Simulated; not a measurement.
Worked example: correlation energy of [GeH3···H···CN], doublet

Geometry: a point of a hydrogen-transfer path between rigid fragments, not a stationary point.

```yaml
atoms:
  - { symbol: Ge, position_ang: [-1.0033, 0.0000, 0.0000] }
  - { symbol: H, position_ang: [-1.5148, 1.4466, 0.0000] }
  - { symbol: H, position_ang: [-1.5148, -0.7233, 1.2528] }
  - { symbol: H, position_ang: [-1.5148, -0.7233, -1.2528] }
  - { symbol: H, position_ang: [1.2157, 0.0000, 0.0000] }
  - { symbol: N, position_ang: [3.4658, 0.0000, 0.0000] }
  - { symbol: C, position_ang: [2.3057, 0.0000, 0.0000] }
```

Basis cc-pVDZ. Only valence electrons are correlated (noble-gas cores and the filled d shells of p-block atoms frozen), which leaves 17 electrons in 59 orbitals. R marks a restricted (for open shells ROHF) determinant, U an unrestricted one. No spin–orbit coupling is included, and no scalar relativity.

Full CI isn't at hand for all of this; UCCSDT(Q) serves as the reference, and is uncertain by about the last step of the cluster series.

Runs differ by some tens of microhartree through their thresholds and, for an open shell, their frozen cores, so steps under 0.03 kcal/mol mean nothing.

```csv
level,total energy (hartree)
UHF,-2169.900563
UMP2,-2170.279693
UCCSD,-2170.315544
UCCSD(T),-2170.330277
UCCSDT,-2170.331150
UCCSDT(Q),-2170.332721
```

Task: What is the correlation energy at UCCSDT(Q), and what share of it do UMP2 and UCCSD(T) recover?

Result: E(corr) = -2170.332721 − (-2169.900563) = -0.432158 hartree = -11.760 eV. UMP2: -0.379130 / -0.432158 = 87.73 %. UCCSD(T): -0.429714 / -0.432158 = 99.43 %.

Task: By how many kcal/mol does UCCSD(T) miss UCCSDT(Q) (1 hartree = 627.509 kcal/mol), and which steps make up the rest?

Result: -2170.330277 − (-2170.332721) = 0.002444 hartree = 1.53 kcal/mol. Steps: UCCSDT − UCCSD(T) = -0.55, UCCSDT(Q) − UCCSDT = -0.99 kcal/mol. Differences between like states or geometries often cancel part of this.

Time and hardware: 19 timed runs behind this (inputs of 7 atoms) took 1.8 to 22 s of wall time each (median 4.4 s), on 1 to 2 threads of AMD EPYC 7R13, plus one NVIDIA H100 GPU for 5 of the runs. Of these: CCSDT(Q)/cc-pVDZ (2 runs), 19 to 21 s each on one NVIDIA H100 GPU, with 2 threads; CCSD(T)/cc-pVDZ, 22 s on one thread. Launch command of the longest: `dft run in.yaml --threads 1 --pin off --events-out ev --progress --plain --max-ram 3968MiB --backend cpu`. Each time covers all that its run computed. The hosts and some GPUs were shared, and the program was a development build.
